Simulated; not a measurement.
A run for the program: R-wB97X-V/def2-TZVPPD on CH4 (SMILES C) with ghost functions, monomers drawn apart or pushed together. Files ending in .json are basis or fitting sets from the Basis Set Exchange.

Input:
```yaml
crystal:
  periodic: [false, false, false]
  atoms:
    - {symbol: C, position_ang: [-0.00543151, -0.04465795, -0.38546212]}
    - {symbol: H, position_ang: [0.10063666, 0.34509718, -1.39671866]}
    - {symbol: H, position_ang: [-0.25792949, -1.10336403, -0.43294956]}
    - {symbol: H, position_ang: [0.93168140, 0.08321853, 0.15411926]}
    - {symbol: H, position_ang: [-0.79695280, 0.49801530, 0.12965853]}
basis:
  gaussian:
    orbitals: def2-TZVPPD.json
    ghost_atoms:
      - {symbol: C, position_ang: [-0.16448598, 0.75417490, 3.79806648]}
      - {symbol: N, position_ang: [0.07038800, -0.68021177, 3.64247754]}
      - {symbol: H, position_ang: [0.22293229, 1.07960340, 4.76485556]}
      - {symbol: H, position_ang: [-1.23915729, 0.94379438, 3.80068838]}
      - {symbol: H, position_ang: [0.28669097, 1.38733539, 3.02189538]}
      - {symbol: H, position_ang: [1.06243433, -0.88440181, 3.65003794]}
      - {symbol: H, position_ang: [-0.28872992, -1.00552461, 2.75335781]}
hamiltonian:
  xc: {name: wB97X-V}
scf: {lower_state_search: off}
```

Q: Predict the final total energy.

A: -40.5165 hartree.

Q: How many basis functions does it have, and what does it roughly cost on one machine?

A: 264 functions; very roughly 5 core-seconds.
